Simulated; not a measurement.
A run for the program: R-PBE/def2-TZVPPD on C3H6O (SMILES CC(C)=O) with ghost functions, monomers drawn apart or pushed together. Files ending in .json are basis or fitting sets from the Basis Set Exchange.

Input:
```yaml
crystal:
  periodic: [false, false, false]
  atoms:
    - {symbol: C, position_ang: [0.39093246, 1.21498973, 3.81164483]}
    - {symbol: C, position_ang: [0.23006047, -0.27430863, 3.97999931]}
    - {symbol: C, position_ang: [0.58758304, -0.85131423, 5.32683087]}
    - {symbol: O, position_ang: [-0.17373671, -0.98736031, 3.08275148]}
    - {symbol: H, position_ang: [1.33590146, 1.55206310, 4.24228235]}
    - {symbol: H, position_ang: [0.32327721, 1.49830588, 2.76384226]}
    - {symbol: H, position_ang: [-0.40706947, 1.71584544, 4.36814800]}
    - {symbol: H, position_ang: [0.28387798, -1.89370500, 5.38497861]}
    - {symbol: H, position_ang: [1.66907940, -0.77966576, 5.47254157]}
    - {symbol: H, position_ang: [0.12158476, -0.27501554, 6.12901707]}
basis:
  gaussian:
    orbitals: def2-TZVPPD.json
    ghost_atoms:
      - {symbol: O, position_ang: [-0.71713349, 0.58540542, 0.45083050]}
      - {symbol: H, position_ang: [-0.62531740, -0.06651684, 1.16799908]}
      - {symbol: H, position_ang: [-0.58808702, 0.09518473, -0.36621523]}
hamiltonian:
  xc: {name: PBE}
scf: {lower_state_search: off}
```

The head of its log:

```
WARN dft: RAYON_NUM_THREADS=2 ignored (pool sized by the plan → 2); use --threads N
Functional definition: PBE
these checks for a lower state are left out or cut short: stability, starts, cluster_reference, orbital_swaps, neighbouring_geometries, increment
integrals: 0.26 GiB planned
1346 factors; their error is unknown
mean field: 2.05 GiB planned
mean field evaluation 1: about -5238.8299 eV, gradient 7.7e1 eV
mean field evaluation 2: about -5213.4574 eV, gradient 1.2e2 eV
```

### Question
What total energy does the run end on?

### Answer
-192.9907 hartree.
